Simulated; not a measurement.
`CCSC=O` and `CSC=O` differ in one atom or group.

PBE0-D4/def2-TZVP geometries, multiplicity 1. Each molecule was computed in one conformer, which needn't be the lowest.

```
                                          property  `CCSC=O`
           HOMO–LUMO gap (ωB97M-V/def2-TZVPP) / eV     11.11
             HOMO–LUMO gap (B3LYP/def2-TZVPP) / eV      6.27
               HOMO–LUMO gap (PBE/def2-TZVPP) / eV      4.36
    size of the dipole moment (PBE/def2-TZVPP) / D      1.64
              HOMO–LUMO gap (PBE0/def2-TZVPP) / eV      6.74
size of the dipole moment (ωB97M-V/def2-TZVPP) / D      1.64
```

Give the same properties after the change, and the shifts. (Best estimate.)

Computed: 
```csv
property,`CSC=O`,shift
HOMO–LUMO gap (ωB97M-V/def2-TZVPP) / eV,11.17,0.06
HOMO–LUMO gap (B3LYP/def2-TZVPP) / eV,6.32,0.05
HOMO–LUMO gap (PBE/def2-TZVPP) / eV,4.37,0.01
size of the dipole moment (PBE/def2-TZVPP) / D,1.67,0.03
HOMO–LUMO gap (PBE0/def2-TZVPP) / eV,6.78,0.04
size of the dipole moment (ωB97M-V/def2-TZVPP) / D,1.68,0.04
```

The zero-point energy changes by -76.0 kJ/mol with -9 modes. Dipoles are sizes alone; their direction can turn.

B3LYP here is the variant with VWN-RPA as its local correlation; programs differ in this.

Positive LUMOs are unbound, so they and the gaps depend on the basis.

Wall-clock times of runs on species here (8 to 11 atoms): PBE0-D4/def2-TZVPP single point (2 runs), 2.5 to 2.6 s each; B97M-V/def2-TZVPP single point (2 runs), 8 s each; PBE0-D4/def2-TZVP relaxation (2 runs), 24 to 33 s each; PBE0-D4/def2-TZVP vibrational analysis (2 runs), 93 s to 2 min each. They ran on 2 to 4 threads of Arm Neoverse V1 or Arm Neoverse V2. The hosts were shared, so the times are rough. The program was a development build.
